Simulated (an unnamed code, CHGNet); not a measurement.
2H MoSe₂: equilibrium volume per atom by level of theory

No measured value is used here.

| level (code) | value (Å³/atom) |
|---|---|
| CHGNet 0.3.0 | 28.68 |
| LDA (unnamed code) | ? |
| PBE (unnamed code) | 24.18 |
| PBEsol (unnamed code) | 20.25 |
| revPBE (unnamed code) | 31.09 |
| RPBE (unnamed code) | ? |
| PBE-D3(BJ) (unnamed code) | 19.73 |
| PBE-D4 (unnamed code) | 19.84 |
| rVV10 (unnamed code) | 21.34 |
| HSE06 (unnamed code) | 22.71 |
| HSE06-D3(BJ) (unnamed code) | ? |

### Question
Some entries are withheld; supply them.

### Answer

- LDA (unnamed code), value (Å³/atom): 19.40
- RPBE (unnamed code), value (Å³/atom): 28.47
- HSE06-D3(BJ) (unnamed code), value (Å³/atom): 18.82

The crystal itself was run without spin with LDA, PBE, PBEsol, revPBE, RPBE, PBE-D3(BJ), PBE-D4, rVV10, HSE06; a magnetic state was not tried in these runs. CHGNet 0.3.0: the structure stays 2H, but its layers drifted apart (c went from 12.93 to 17.97 Å), so the volume is mostly a wider gap between layers. LDA: LDA has no dispersion term either, though it tends to give short spacings of layers, chains or molecules. PBE, revPBE, RPBE, HSE06: the relaxed cell lies over 5 % above the published volume, where the minimum can be shallow and the volume loosely fixed (revPBE: 31.09 Å³/atom from the fit to energies, 30.69 from the fit to pressures). PBE, PBEsol, revPBE, RPBE, HSE06: the cell comes from a level without a dispersion term, which matters for the spacing of layers, chains or molecules. Cutoffs and k meshes differ between the levels. The unnamed code's density-functional and Hartree–Fock values are scalar-relativistic unless marked +SOC, with PAW data made under PBE.

Machine-learned potentials (CHGNet 0.3.0) are trained on DFT data: a solid inside that data is no test of them.
